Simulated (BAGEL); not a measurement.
**Li2 (lithium dimer) at CASPT2(2,8)/aug-cc-pVTZ (density fitting with qzvpp-jkfit)**

Aim: the energy change on altering one bond length of Li2 (lithium dimer) at CASPT2(2,8)/aug-cc-pVTZ (density fitting with qzvpp-jkfit), from 2 runs. 

Program for the calculation: BAGEL 1.2.2.

## 1. Starting point

Li2 has 2 atoms, charge 0, and is taken as a singlet. As SMILES, `[Li][Li]`. The bond length is the measured one.

Bond lengths: Li1–Li2 2.673 Å.

## 2. The energy at CASPT2(2,8)/aug-cc-pVTZ (density fitting with qzvpp-jkfit)

File job.json:

```json
{ "bagel": [

{
  "title": "molecule",
  "basis": "aug-cc-pvtz.json",
  "df_basis": "qzvpp-jkfit",
  "angstrom": "true",
  "geometry": [
    { "atom": "Li", "xyz": [       0.000000,       0.000000,       0.000000 ] },
    { "atom": "Li", "xyz": [       0.000000,       0.000000,       2.672900 ] }
  ]
},

{ "title": "hf" },

{ "title": "casscf", "nstate": 1, "nact": 8, "nclosed": 2, "maxiter": 200, "natocc": "true" },

{ "title": "print", "file": "orbitals.molden", "orbitals": "true" },

{ "title": "smith", "method": "caspt2", "ms": "true", "xms": "true", "sssr": "true", "shift": 0.0, "frozen": "false" }

]}
```

The basis set aug-cc-pVTZ is read from a file made from the Basis Set Exchange's data (not shown).

Launch:

```console
$ BAGEL_NUM_THREADS=1 BAGEL job.json > job.out
```

Log:

```text
* using 1 threads per process

  ===============================================================
  ===============================================================

  *** Geometry ***

  { "atom" : "Li", "xyz" : [      0.000000,      0.000000,      0.000000 ] },
  { "atom" : "Li", "xyz" : [      0.000000,      0.000000,      5.051049 ] },

  Number of auxiliary basis functions:      102

  Since a DF basis is specified, we compute 2- and 3-index integrals:
    o Being stored without compression. Storage requirement is 0.007 GB

  Number of basis functions:       92
  Number of electrons      :        6

    * METHOD: MOLECULE                             0.02

  *** RHF ***

  === Nuclear Repulsion ===
     1.7818081096

      * DIIS with orbital gradients will be used.

  === RHF iteration (aug-cc-pvtz.json) ===
      0        -14.86539990          0.00204463           0.00
      1        -14.87041115          0.00083866           0.00
      2        -14.87138017          0.00011477           0.00
      3        -14.87139739          0.00001148           0.00
      4        -14.87139801          0.00000154           0.00
      5        -14.87139803          0.00000027           0.00
      6        -14.87139803          0.00000002           0.00
      7        -14.87139803          0.00000000           0.00
    * SCF iteration converged.

    * Permanent dipole moment:
           (    0.000000,    -0.000000,     0.000000) a.u.

    * METHOD: HF                                   0.05

  ---------------------------
      CASSCF calculation
  ---------------------------

    * nstate   :      1
    * nclosed  :      2
    * nact     :      8
    * nvirt    :     82
  === CASSCF iteration (aug-cc-pvtz.json) ===

    * Using the second-order algorithm

      0  0       -14.87316791     3.80e-04      0.01

      1  0       -14.88008511     5.93e-04      0.05

      2  0       -14.89453571     9.47e-04      0.05

      3  0       -14.89824679     1.81e-04      0.05

      4  0       -14.90201964     3.67e-04      0.04

      5  0       -14.90283701     1.79e-04      0.05

      6  0       -14.90289440     6.96e-05      0.05

      7  0       -14.90289855     2.32e-05      0.05

      8  0       -14.90289893     7.91e-06      0.06

      9  0       -14.90289973     3.16e-06      0.03

     10  0       -14.90293032     1.12e-05      0.05

     11  0       -14.90297389     7.52e-06      0.04

     12  0       -14.90297843     3.14e-06      0.04

     13  0       -14.90297876     9.20e-07      0.04

     14  0       -14.90297880     2.76e-07      0.04

     15  0       -14.90297883     1.29e-06      0.03

     16  0       -14.90298059     3.02e-06      0.03

     17  0       -14.90303146     1.81e-05      0.03

     18  0       -14.90305097     4.27e-06      0.05

     19  0       -14.90305172     1.33e-06      0.04

     20  0       -14.90305175     3.15e-07      0.05

     21  0       -14.90305175     8.24e-08      0.05

     22  0       -14.90305175     2.56e-08      0.05

     23  0       -14.90305175     8.66e-09      0.05

    * Second-order optimization converged. *

     guess   0:   closed 1.......             open ........

  === FCI iteration ===

      0  0       -14.87121149     1.31e-02      0.00
      1  0       -14.90198028     3.09e-03      0.00
      2  0       -14.90302232     4.88e-04      0.00
      3  0       -14.90305072     6.36e-05      0.00
      4  0       -14.90305166     2.19e-05      0.00
      5  0       -14.90305175     3.34e-06      0.00
      6  0       -14.90305175     9.36e-08      0.00
      7  0       -14.90305175     2.08e-10      0.00
      8  0 *     -14.90305175     4.13e-12      0.00

     * ci vector, state   0, <S^2> = 0.0000
       2.......    -0.9500976593
       .2......     0.1805753620
       ..2.....     0.1805753620
       ...2....     0.1263932361
       ....2...     0.1260693313

    * METHOD: CASSCF                               1.03

    * METHOD: PRINT                                0.01

  === SMITH program ===

    * Approximate memory requirement for SMITH calulation per MPI process:
      o Storage requirement for T-amplitude, lambda, and residual is 0.01 GB
      o Storage requirement for MO integrals is 0.01 GB
    * Calculating and saving rdm4f

    * Zeroth order energy : state  0       -0.2748684494

    * CASPT2 iteration is performed using redundant basis

      ---- iteration ----

        0    -0.02449660     0.00064936      0.19
        1    -0.02451625     0.00003666      0.19
        2    -0.02451644     0.00000441      0.19
        3    -0.02451645     0.00000124      0.19
        4    -0.02451645     0.00000017      0.19

      -------------------

    * CASPT2 energy : state  0      -14.9275682047
        reference weight              0.9969877343

    * METHOD: SMITH                                1.64

  ===============================================================
```

It took 2.9 s on 1 thread of Arm Neoverse V2, shared host; peak memory 0.13 GiB.

## 3. The distorted shape at the same level

job.json: that of step 2 with these lines changed.

```diff
@@ -8,3 +8,3 @@
   "geometry": [
-    { "atom": "Li", "xyz": [       0.000000,       0.000000,       0.000000 ] },
+    { "atom": "Li", "xyz": [       0.000000,       0.000000,      -3.207500 ] },
     { "atom": "Li", "xyz": [       0.000000,       0.000000,       2.672900 ] }
```

The basis set aug-cc-pVTZ is read from a file made from the Basis Set Exchange's data (not shown).

Launch:

```console
$ BAGEL_NUM_THREADS=1 BAGEL job.json > job.out
```

Log:

```text
* using 1 threads per process

  ===============================================================
  ===============================================================

  *** Geometry ***

  { "atom" : "Li", "xyz" : [      0.000000,      0.000000,     -6.061297 ] },
  { "atom" : "Li", "xyz" : [      0.000000,      0.000000,      5.051049 ] },

  Number of auxiliary basis functions:      102

  Since a DF basis is specified, we compute 2- and 3-index integrals:
    o Being stored without compression. Storage requirement is 0.007 GB

  Number of basis functions:       92
  Number of electrons      :        6

    * METHOD: MOLECULE                             0.02

  *** RHF ***

  === Nuclear Repulsion ===
     0.8099100225

      * DIIS with orbital gradients will be used.

  === RHF iteration (aug-cc-pvtz.json) ===
      0        -14.81049904          0.00175173           0.00
      1        -14.81559981          0.00064345           0.00
      2        -14.81632825          0.00004389           0.00
      3        -14.81633299          0.00000977           0.00
      4        -14.81633326          0.00000148           0.00
      5        -14.81633327          0.00000030           0.00
      6        -14.81633327          0.00000003           0.00
      7        -14.81633327          0.00000001           0.00
    * SCF iteration converged.

    * Permanent dipole moment:
           (    0.000000,    -0.000000,    -0.000000) a.u.

    * METHOD: HF                                   0.05

  ---------------------------
      CASSCF calculation
  ---------------------------

    * nstate   :      1
    * nclosed  :      2
    * nact     :      8
    * nvirt    :     82
  === CASSCF iteration (aug-cc-pvtz.json) ===

    * Using the second-order algorithm

      0  0       -14.85292981     3.06e-03      0.01

      1  0       -14.86587533     4.44e-04      0.05

      2  0       -14.86671961     1.27e-04      0.05

      3  0       -14.86718846     9.08e-05      0.04

      4  0       -14.86722744     2.13e-05      0.04

      5  0       -14.86724117     9.43e-06      0.04

      6  0       -14.86726784     1.26e-05      0.04

      7  0       -14.86727091     1.70e-06      0.04

      8  0       -14.86727094     3.13e-07      0.04

      9  0       -14.86727094     6.81e-08      0.04

     10  0       -14.86727094     1.38e-08      0.04

     11  0       -14.86727094     2.74e-09      0.04

    * Second-order optimization converged. *

     guess   0:   closed 1.......             open ........

  === FCI iteration ===

      0  0       -14.80928067     1.15e-02      0.00
      1  0       -14.85870325     4.51e-03      0.00
      2  0       -14.86709148     5.30e-04      0.00
      3  0       -14.86725318     2.42e-04      0.00
      4  0       -14.86726980     5.47e-05      0.00
      5  0       -14.86727093     3.67e-06      0.00
      6  0       -14.86727094     5.66e-08      0.00
      7  0 *     -14.86727094     1.83e-16      0.00

     * ci vector, state   0, <S^2> = 0.0000
       2.......    -0.7951746947
       .2......     0.6004025749
       ..2.....     0.0604299895

    * METHOD: CASSCF                               0.48

    * METHOD: PRINT                                0.01

  === SMITH program ===

    * Approximate memory requirement for SMITH calulation per MPI process:
      o Storage requirement for T-amplitude, lambda, and residual is 0.01 GB
      o Storage requirement for MO integrals is 0.01 GB
    * Calculating and saving rdm4f

    * Zeroth order energy : state  0       -0.1659636633

    * CASPT2 iteration is performed using redundant basis

      ---- iteration ----

        0    -0.02274229     0.00005366      0.20
        1    -0.02274275     0.00000336      0.20
        2    -0.02274275     0.00000035      0.19

      -------------------

    * CASPT2 energy : state  0      -14.8900136900
        reference weight              0.9973645023

    * METHOD: SMITH                                1.44

  ===============================================================
```

Run time: 2.2 s. Hardware: 1 thread of Arm Neoverse V2, shared host; peak memory 0.14 GiB.

## 4. Summary of results

At CASPT2(2,8)/aug-cc-pVTZ (density fitting with qzvpp-jkfit):

```
                                                           quantity         value
                                          first shape: total energy  -14.92757 Eh
                                      distorted shape: total energy  -14.89001 Eh
energy change with the Li1–Li2 bond stretched from 2.673 to 5.880 Å      1.022 eV
```

In words: With the Li1–Li2 bond stretched from 2.673 to 5.880 Å the energy rises by 1.02 eV (99 kJ/mol). The first shape isn't relaxed at this level, so the change isn't measured from a minimum. 
